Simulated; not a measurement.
Program: an electronic-structure code.

Input:

```yaml
crystal:
  periodic: [false, false, false]
  atoms:
    - { symbol: C, position_ang: [-0.018448, 0.765839, -2.821381] }
    - { symbol: "N", position_ang: [-1.015547, 0.176446, -2.594617] }
    - { symbol: H, position_ang: [0.890036, 1.30482, -3.023953] }
    - { symbol: C, position_ang: [0.242421, 1.062877, 0.95082] }
    - { symbol: C, position_ang: [0.595925, -0.415793, 0.711802] }
    - { symbol: C, position_ang: [-0.649835, -1.314103, 0.625357] }
    - { symbol: H, position_ang: [-0.302319, 1.186896, 1.904456] }
    - { symbol: H, position_ang: [-0.40981, 1.44587, 0.14545] }
    - { symbol: H, position_ang: [1.145061, 1.698364, 0.994266] }
    - { symbol: H, position_ang: [1.179634, -0.510391, -0.225529] }
    - { symbol: H, position_ang: [1.2599, -0.771975, 1.523759] }
    - { symbol: H, position_ang: [-0.375375, -2.375081, 0.490474] }
    - { symbol: H, position_ang: [-1.285667, -1.017634, -0.227497] }
    - { symbol: H, position_ang: [-1.255977, -1.236137, 1.546592] }
basis:
  gaussian: { orbitals: "6-31G" }
hamiltonian:
  xc: pbe
  dispersion: d4
md:
  timestep: 0.5
  n_steps: 25
  ensemble: npt_langevin
  temperature: 500.0
  initial_velocities: maxwell_boltzmann
  seed: 384917
  masses: [{ species: H, mass: 2.014 }]
  pressure: 1.0
scf:
  lower_state_search: "off"
```

Run as:

```bash
$ dft run input.yaml --threads 1 --pin off --max-ram 2048MiB --backend cpu --events-out ev --progress --plain --runs-dir out
```

Q: What does the program answer?

A: The input was rejected before any iteration.

```
Error: invalid value for `basis.gaussian`: such a run doesn't read md.pressure; remove what it names
```

The PBE-D4/6-31G dynamics run behind this (14 atoms in its input) lasted 0.03 s of wall time on one thread of Arm Neoverse V1. The host was shared, and the program was a development build.
